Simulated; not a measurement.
Geometry (Å), basis STO-3G:
```xyz
2

F      0.00000     0.00000    -1.07292
Cl     0.00000     0.00000     0.56802
```

Output of a run of the program:

```
Functional definition: HF
integrals: 0.00 GiB planned
218 factors; integrals over basis functions are off by at most 5.0e-8 eV
mean field: 0.04 GiB planned
mean field evaluation 1: about -15034.7504 eV, gradient 8.3e0 eV
mean field evaluation 2: about -15034.8164 eV, gradient 8.4e0 eV
mean field evaluation 4: about -15035.1349 eV, gradient 1.7e-1 eV
mean field evaluation 8: about -15035.1347 eV, gradient 1.5e-4 eV
mean field -15035.13469771 eV, -552.5310089604 hartree, gradient 9.7e-7 eV, S^2 0.000000; 0 other end points of the search recorded, 0 dependent functions left out
6 core orbitals not correlated
reference -15035.13469771 eV, -552.5310089604 hartree; 7, 7 occupied and 1, 1 virtual orbitals, 218 factors
configuration interaction: 0.00 GiB planned
state -15036.44569730 eV, -552.5791873067 hartree
Total energy: -15036.44569730 eV, -552.5791873067 hartree
```

Problem. Write an input that produces this run.

Solution. This is not unique; one that fits is 
Input:
```yaml
crystal:
  periodic: [false, false, false]
  atoms:
    - {symbol: F, position_ang: [-0.00000000, -0.00000000, -1.07291806]}
    - {symbol: Cl, position_ang: [0.00000000, 0.00000000, 0.56801544]}
basis:
  gaussian:
    orbitals: STO-3G
magnetization: {spin_polarized: false}
correlation: {method: fci, electrons: outside_noble_gas}
```
